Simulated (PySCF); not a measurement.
# Changing the system itself: MgH⁺

One physical setting of the base script is moved in each run, with the edits that it forces.

Computed with PySCF 2.14.0. Level: each script names its method and basis.

3 further runs of the same task are left out: 3 that didn't finish.

## Step 1: Starting geometry

MgH⁺: 2 atoms, charge 1, spin multiplicity 1.

Bond lengths: Mg1–H2 2.041 Å.

## Step 2: The base run

File input.py:

```python
from pyscf import gto, scf
from pyscf.hessian import thermo

mol = gto.M(
    atom='Mg 0 0 0; H 0 0 2.041',
    basis='minao',
    charge=1,
    spin=0,
    verbose=4,
)
mf = scf.RHF(mol)
mf.kernel()
hess = mf.Hessian().kernel()
print('wavenumber (cm^-1) =', thermo.harmonic_analysis(mol, hess)['freq_wavenumber'].round(1))
mf.dip_moment()
print('orbital energies (hartree):', mf.mo_energy[..., max(0, mol.nelec[1]-3):mol.nelec[0]+3].round(4))
```

Run with:

```
OMP_NUM_THREADS=1 python input.py
```

The log of this run is left out.

Base result: E(SCF) = -199.852929 Eh, 5 cycles, wavenumbers 753 cm⁻¹.

The bond length is a typed value, not an optimised one, so the wavenumber is not that of the minimum. The dipole of an ion depends on the origin.

## Step 3: Triplet (UHF)

Run 1 changes spin (2S): 0 → 2; SCF type: RHF → UHF.

File input.py:

```python
from pyscf import gto, scf
from pyscf.hessian import thermo

mol = gto.M(
    atom='Mg 0 0 0; H 0 0 2.041',
    basis='minao',
    charge=1,
    spin=2,
    verbose=4,
)
mf = scf.UHF(mol)
mf.kernel()
hess = mf.Hessian().kernel()
print('wavenumber (cm^-1) =', thermo.harmonic_analysis(mol, hess)['freq_wavenumber'].round(1))
mf.dip_moment()
print('orbital energies (hartree):', [e[max(0, n-3):n+3].round(4) for e, n in zip(mf.mo_energy, mol.nelec)])
```

Run with:

```
OMP_NUM_THREADS=1 python input.py
```

Standard output:

```text
PySCF version 2.14.0

[INPUT] verbose = 4
[INPUT] num. atoms = 2
[INPUT] num. electrons = 12
[INPUT] charge = 1
[INPUT] spin (= nelec alpha-beta = 2S) = 2
[INPUT] symmetry False subgroup None
[INPUT] Mole.unit = angstrom
[INPUT] Symbol           X                Y                Z      unit          X                Y                Z       unit  Magmom
[INPUT]  1 Mg     0.000000000000   0.000000000000   0.000000000000 AA    0.000000000000   0.000000000000   0.000000000000 Bohr   0.0
[INPUT]  2 H      0.000000000000   0.000000000000   2.041000000000 AA    0.000000000000   0.000000000000   3.856931020237 Bohr   0.0

nuclear repulsion = 3.11128198483097
number of shells = 3
number of NR pGTOs = 50
number of NR cGTOs = 7
basis = minao
ecp = {}

******** <class 'pyscf.scf.uhf.UHF'> ********
method = UHF
initial guess = minao
damping factor = 0
level_shift factor = 0
DIIS = <class 'pyscf.scf.diis.CDIIS'>
diis_start_cycle = 1
diis_space = 8
diis_damp = 0
SCF conv_tol = 1e-09
SCF conv_tol_grad = None
SCF max_cycles = 50
direct_scf = True
direct_scf_tol = 1e-13
number electrons alpha = 7  beta = 5
Set gradient conv threshold to 3.16228e-05
init E= -200.018855226371
cycle= 1 E= -199.822968637006  delta_E= 0.196  |g|= 0.0136  |ddm|= 1.44
cycle= 2 E= -199.823041660904  delta_E= -7.3e-05  |g|= 0.00135  |ddm|= 0.00749
cycle= 3 E= -199.823042421727  delta_E= -7.61e-07  |g|= 1.52e-05  |ddm|= 0.000838
cycle= 4 E= -199.823042421826  delta_E= -9.91e-11  |g|= 9.49e-07  |ddm|= 8.18e-06
Extra cycle  E= -199.823042421826  delta_E= -5.68e-13  |g|= 1.45e-07  |ddm|= 6.02e-07
converged SCF energy = -199.823042421826  <S^2> = 2  2S+1 = 3
wavenumber (cm^-1) = [1019.3]

WARN: System has nonzero charge 1; the dipole moment is origin-dependent.
Location of origin: [0. 0. 0.]

Dipole moment(X, Y, Z, Debye):  0.00000, -0.00000,  0.71320
orbital energies (hartree): [array([-2.6559, -0.8022, -0.4997]), array([-2.6513, -2.6501, -2.6501, -0.2756, -0.0844])]
```

Run time: 1.3 s. Hardware: 1 thread of Arm Neoverse V1, shared host.

This run: E(SCF) = -199.823042 Eh (+0.8133 eV from the base), 4 cycles, wavenumbers 1019 cm⁻¹.

This is not the lowest spin state: the same input with spin=0 ends 0.81 eV lower.

## Step 4: Lengths in bohr

Run 2 changes length unit: angstrom → bohr; bond length: 2.041 Å → 2.041 bohr.

Changes to input.py since step 2:

```diff
@@ -8,2 +8,3 @@
     spin=0,
+    unit='bohr',
     verbose=4,
```

Run with:

```
OMP_NUM_THREADS=1 python input.py
```

Standard output:

```text
[... 6 set-up lines left out, the same as in an earlier log ...]
[INPUT] spin (= nelec alpha-beta = 2S) = 0
[... 1 set-up line left out, the same as in an earlier log ...]
[INPUT] Mole.unit = bohr
[... 2 set-up lines left out, the same as in an earlier log ...]
[INPUT]  2 H      0.000000000000   0.000000000000   1.080050687488 AA    0.000000000000   0.000000000000   2.041000000000 Bohr   0.0
[... 1 set-up line left out, the same as in an earlier log ...]
nuclear repulsion = 5.87947084762371
[... 6 set-up lines left out, the same as in an earlier log ...]
******** <class 'pyscf.scf.hf.RHF'> ********
method = RHF
[... 13 set-up lines left out, the same as in an earlier log ...]
Initial guess from minao.
init E= -200.243136249401
  HOMO = -0.48182522321231  LUMO = -0.0347520155377575  gap/eV = 12.16548
cycle= 1 E= -199.714914565312  delta_E= 0.528  |g|= 0.136  |ddm|= 1.92
  HOMO = -0.714939718160511  LUMO = -0.191533115640605  gap/eV = 14.24262
cycle= 2 E= -199.732536016169  delta_E= -0.0176  |g|= 0.021  |ddm|= 0.546
  HOMO = -0.677254480968955  LUMO = -0.174141141452111  gap/eV = 13.69041
cycle= 3 E= -199.732929588273  delta_E= -0.000394  |g|= 0.000768  |ddm|= 0.099
  HOMO = -0.677029142388864  LUMO = -0.175037243281914  gap/eV = 13.65990
cycle= 4 E= -199.732929999936  delta_E= -4.12e-07  |g|= 3.04e-05  |ddm|= 0.00331
  HOMO = -0.677038966294916  LUMO = -0.175014725220548  gap/eV = 13.66078
cycle= 5 E= -199.732930000425  delta_E= -4.9e-10  |g|= 1.22e-06  |ddm|= 9.56e-05
  HOMO = -0.677039665403804  LUMO = -0.175013433496622  gap/eV = 13.66083
Extra cycle  E= -199.732930000427  delta_E= -1.76e-12  |g|= 2.28e-07  |ddm|= 5.71e-06
converged SCF energy = -199.732930000427
wavenumber (cm^-1) = [4878.5]

WARN: System has nonzero charge 1; the dipole moment is origin-dependent.
Location of origin: [0. 0. 0.]

Dipole moment(X, Y, Z, Debye): -0.00000, -0.00000, -4.38987
orbital energies (hartree): [-2.644 -2.644 -0.677 -0.175]
```

It took 1.3 s on 1 thread of Arm Neoverse V1, shared host.

The length unit (bohr) was meant as a poor choice, so the numbers below may not describe MgH⁺ as the base run means it. This run: E(SCF) = -199.732930 Eh, 5 cycles, wavenumbers 4878 cm⁻¹.

## Step 5: PCM, ε = 4.71

Run 3 changes solvent: none (gas phase) → PCM, ε = 4.71; step after the SCF: frequency → analyze.

File input.py:

```python
from pyscf import gto, scf, solvent

mol = gto.M(
    atom='Mg 0 0 0; H 0 0 2.041',
    basis='minao',
    charge=1,
    spin=0,
    verbose=4,
)
mf = scf.RHF(mol)
mf = solvent.PCM(mf)
mf.with_solvent.eps = 4.71
mf.kernel()
mf.analyze()
print('orbital energies (hartree):', mf.mo_energy[..., max(0, mol.nelec[1]-3):mol.nelec[0]+3].round(4))
```

Run with:

```
OMP_NUM_THREADS=1 python input.py
```

Standard output:

```text
[... 20 set-up lines left out, the same as in an earlier log ...]
******** <class 'pyscf.solvent._attach_solvent.PCMRHF'> ********
method = PCMRHF
[... 12 set-up lines left out, the same as in an earlier log ...]
******** <class 'pyscf.solvent.pcm.PCM'> (In testing) ********
[... 1 set-up line left out, the same as in an earlier log ...]
WARN: PCM is an experimental feature. It is still in testing.
Features and APIs may be changed in the future.
[... 1 set-up line left out, the same as in an earlier log ...]
lebedev_order = 29 (302 grids per sphere)
eps = 4.71
frozen = False
[... 2 set-up lines left out, the same as in an earlier log ...]
PCM E_diel = -0.00141762725959541
Solvent Energy = -0.00141762725959541
init E= -200.02027285363
  HOMO = -0.348380209800739  LUMO = -0.0804988619535353  gap/eV = 7.28942
PCM E_diel = -0.11053717827592
Solvent Energy = -0.11053717827592
cycle= 1 E= -199.957758169958  delta_E= 0.0625  |g|=  0.1  |ddm|= 1.67
  HOMO = -0.418102181316895  LUMO = -0.0419953948111324  gap/eV = 10.23439
PCM E_diel = -0.124561035026623
Solvent Energy = -0.124561035026623
cycle= 2 E= -199.975532046763  delta_E= -0.0178  |g|= 0.0309  |ddm|= 0.412
  HOMO = -0.406278346105486  LUMO = -0.0211961538569855  gap/eV = 10.47862
PCM E_diel = -0.133344564172692
Solvent Energy = -0.133344564172692
cycle= 3 E= -199.977354906889  delta_E= -0.00182  |g|= 0.000568  |ddm|= 0.18
  HOMO = -0.403917782726702  LUMO = -0.0238246894380705  gap/eV = 10.34286
PCM E_diel = -0.133524318237305
Solvent Energy = -0.133524318237305
cycle= 4 E= -199.977355484998  delta_E= -5.78e-07  |g|= 2.82e-05  |ddm|= 0.00346
  HOMO = -0.404041282772194  LUMO = -0.0236820247708081  gap/eV = 10.35010
PCM E_diel = -0.13351611326526
Solvent Energy = -0.13351611326526
cycle= 5 E= -199.977355486476  delta_E= -1.48e-09  |g|= 1.61e-06  |ddm|= 0.000158
  HOMO = -0.404048022861519  LUMO = -0.0236743991439637  gap/eV = 10.35049
PCM E_diel = -0.133515628873449
Solvent Energy = -0.133515628873449
cycle= 6 E= -199.977355486481  delta_E= -4.55e-12  |g|= 3.7e-08  |ddm|= 9.33e-06
  HOMO = -0.404047928413157  LUMO = -0.0236745021131468  gap/eV = 10.35049
PCM E_diel = -0.133515636679176
Solvent Energy = -0.133515636679176
Extra cycle  E= -199.977355486481  delta_E= 2.84e-14  |g|= 1.17e-08  |ddm|= 1.5e-07
converged SCF energy = -199.977355486481
**** SCF Summaries ****
Total Energy =                        -199.977355486480946
Nuclear Repulsion Energy =               3.111281984830965
One-electron Energy =                 -281.353993796254542
Two-electron Energy =                   78.398871961621808
Two-electron Coulomb Energy =           94.507532016075089
DFT Exchange-Correlation Energy =      -16.108660054453281
HOMO-LUMO gap [eV] =                    10.350488134799583
**** MO energy ****
MO #1   energy= -49.2507067435305  occ= 2
MO #2   energy= -3.95806844555443  occ= 2
MO #3   energy= -2.47799148272666  occ= 2
MO #4   energy= -2.47799148272666  occ= 2
MO #5   energy= -2.47636105900816  occ= 2
MO #6   energy= -0.404047928413157 occ= 2
MO #7   energy= -0.0236745021131468 occ= 0
 ** Mulliken pop on meta-lowdin orthogonal AOs  **
 ** Mulliken pop  **
pop of  0 Mg 1s           2.00000
pop of  0 Mg 2s           2.00000
pop of  0 Mg 3s           0.64707
pop of  0 Mg 2px          2.00000
pop of  0 Mg 2py          2.00000
pop of  0 Mg 2pz          2.00000
pop of  1 H 1s            1.35294
 ** Mulliken atomic charges  **
charge of    0Mg =      1.35294
charge of    1H =     -0.35294

WARN: System has nonzero charge 1; the dipole moment is origin-dependent.
Location of origin: [0. 0. 0.]

Dipole moment(X, Y, Z, Debye):  0.00000, -0.00000, -4.87725
orbital energies (hartree): [-2.478  -2.4764 -0.404  -0.0237]
```

Run time: 1.2 s. Hardware: 1 thread of Arm Neoverse V1, shared host.

Outcome: E(SCF) = -199.977355 Eh (-3.3858 eV from the base), 6 cycles.

The bond length is a typed value, not an optimised one.

## Step 6: Charge +2 (doublet, UHF)

Run 4 changes charge: 1 → 2; spin (2S): 0 → 1; SCF type: RHF → UHF.

File input.py:

```python
from pyscf import gto, scf
from pyscf.hessian import thermo

mol = gto.M(
    atom='Mg 0 0 0; H 0 0 2.041',
    basis='minao',
    charge=2,
    spin=1,
    verbose=4,
)
mf = scf.UHF(mol)
mf.kernel()
hess = mf.Hessian().kernel()
print('wavenumber (cm^-1) =', thermo.harmonic_analysis(mol, hess)['freq_wavenumber'].round(1))
mf.dip_moment()
print('orbital energies (hartree):', [e[max(0, n-3):n+3].round(4) for e, n in zip(mf.mo_energy, mol.nelec)])
```

Run with:

```
OMP_NUM_THREADS=1 python input.py
```

Standard output:

```text
[... 4 set-up lines left out, the same as in an earlier log ...]
[INPUT] num. electrons = 11
[INPUT] charge = 2
[INPUT] spin (= nelec alpha-beta = 2S) = 1
[... 27 set-up lines left out, the same as in an earlier log ...]
number electrons alpha = 6  beta = 5
[... 1 set-up line left out, the same as in an earlier log ...]
init E= -200.018855226371
[... the frontier-level lines of each cycle are left out ...]

cycle= 1 E= -199.251299513614  delta_E= 0.768  |g|= 0.13  |ddm|=  1.4
cycle= 2 E= -199.310763487583  delta_E= -0.0595  |g|= 0.0604  |ddm|= 0.464
cycle= 3 E= -199.323329870271  delta_E= -0.0126  |g|= 0.00135  |ddm|= 0.333
cycle= 4 E= -199.323331310943  delta_E= -1.44e-06  |g|= 0.000103  |ddm|= 0.00267
cycle= 5 E= -199.323331319226  delta_E= -8.28e-09  |g|= 5.19e-06  |ddm|= 0.000211
cycle= 6 E= -199.323331319238  delta_E= -1.24e-11  |g|= 1.9e-07  |ddm|= 3.2e-06
Extra cycle  E= -199.323331319238  delta_E= 8.53e-14  |g|= 2.65e-08  |ddm|= 1.04e-07
converged SCF energy = -199.323331319238  <S^2> = 0.75000021  2S+1 = 2.0000002
wavenumber (cm^-1) = [960.2]

WARN: System has nonzero charge 2; the dipole moment is origin-dependent.
Location of origin: [0. 0. 0.]

Dipole moment(X, Y, Z, Debye):  0.00000, -0.00000,  0.31382
orbital energies (hartree): [array([-3.0164, -3.0164, -1.0133, -0.4997]), array([-3.0166, -3.0159, -3.0159, -0.546 , -0.339 ])]
```

It took 1.3 s on 1 thread of Arm Neoverse V1, shared host.

This run: E(SCF) = -199.323331 Eh (+14.4111 eV from the base), 6 cycles, ⟨S²⟩ = 0.750, wavenumbers 960 cm⁻¹.

## Step 7: Bond 2.102 Å

Run 5 changes bond length: 2.041 Å → 2.102 Å.

Changes to input.py since step 2:

```diff
@@ -4,3 +4,3 @@
 mol = gto.M(
-    atom='Mg 0 0 0; H 0 0 2.041',
+    atom='Mg 0 0 0; H 0 0 2.102',
     basis='minao',
```

Run with:

```
OMP_NUM_THREADS=1 python input.py
```

Standard output:

```text
[... 11 set-up lines left out, the same as in an earlier log ...]
[INPUT]  2 H      0.000000000000   0.000000000000   2.102000000000 AA    0.000000000000   0.000000000000   3.972204313836 Bohr   0.0
[... 1 set-up line left out, the same as in an earlier log ...]
nuclear repulsion = 3.0209926408373
[... 22 set-up lines left out, the same as in an earlier log ...]
init E= -200.012460514053
  HOMO = -0.360683450059405  LUMO = -0.104646213717576  gap/eV = 6.96713
cycle= 1 E= -199.84148264563  delta_E= 0.171  |g|= 0.0739  |ddm|= 1.65
  HOMO = -0.592452475851824  LUMO = -0.235644957742976  gap/eV = 9.70923
cycle= 2 E= -199.848261843995  delta_E= -0.00678  |g|= 0.00849  |ddm|= 0.316
  HOMO = -0.57325012888754  LUMO = -0.220884995546498  gap/eV = 9.58834
cycle= 3 E= -199.848354311819  delta_E= -9.25e-05  |g|= 7.47e-05  |ddm|= 0.0329
  HOMO = -0.573479317944034  LUMO = -0.220678789155024  gap/eV = 9.60019
cycle= 4 E= -199.848354317828  delta_E= -6.01e-09  |g|= 5.47e-06  |ddm|= 0.000286
  HOMO = -0.573462582075493  LUMO = -0.220694318929892  gap/eV = 9.59931
cycle= 5 E= -199.848354317866  delta_E= -3.84e-11  |g|= 9.07e-08  |ddm|= 2.16e-05
  HOMO = -0.573462817529917  LUMO = -0.220694061713697  gap/eV = 9.59933
Extra cycle  E= -199.848354317866  delta_E= 1.14e-13  |g|= 9.76e-09  |ddm|= 3.74e-07
converged SCF energy = -199.848354317866
wavenumber (cm^-1) = [641.2]

WARN: System has nonzero charge 1; the dipole moment is origin-dependent.
Location of origin: [0. 0. 0.]

Dipole moment(X, Y, Z, Debye):  0.00000,  0.00000, -2.56541
orbital energies (hartree): [-2.6694 -2.6681 -0.5735 -0.2207]
```

Run time: 1.3 s. Hardware: 1 thread of Arm Neoverse V1, shared host.

Result: E(SCF) = -199.848354 Eh (+0.1245 eV from the base), 5 cycles, wavenumbers 641 cm⁻¹.

## Step 8: Side by side

| run | E(SCF) (hartree) | from base (eV) | cycles | gap, α spin (eV) | after the SCF |
| --- | --- | --- | --- | --- | --- |
| base | -199.852929 | 0 | 5 | 9.86 | highest mode 753 cm⁻¹ |
| triplet (UHF) | -199.823042 | +0.8133 | 4 | n/a | highest mode 1019 cm⁻¹ |
| lengths in bohr (poor choice) | -199.732930 | not comparable | 5 | 13.66 | highest mode 4878 cm⁻¹ |
| PCM, ε = 4.71 | -199.977355 | -3.3858 | 6 | 10.35 | n/a |
| charge +2 (doublet, UHF) | -199.323331 | +14.4111 | 6 | 13.98 | highest mode 960 cm⁻¹ |
| bond 2.102 Å | -199.848354 | +0.1245 | 5 | 9.60 | highest mode 641 cm⁻¹ |

**Reading.** The triplet solution found lies 0.81 eV above the base singlet at this geometry and level. A continuum solvent with ε = 4.71 lowers the energy by 3.386 eV, a large gain because the system is charged. At the SCF level, going to the doublet with one electron fewer costs 14.41 eV at fixed geometry, against 15.77 eV for the negative of the highest filled level. Rows marked «poor choice» come from settings spoiled on purpose.
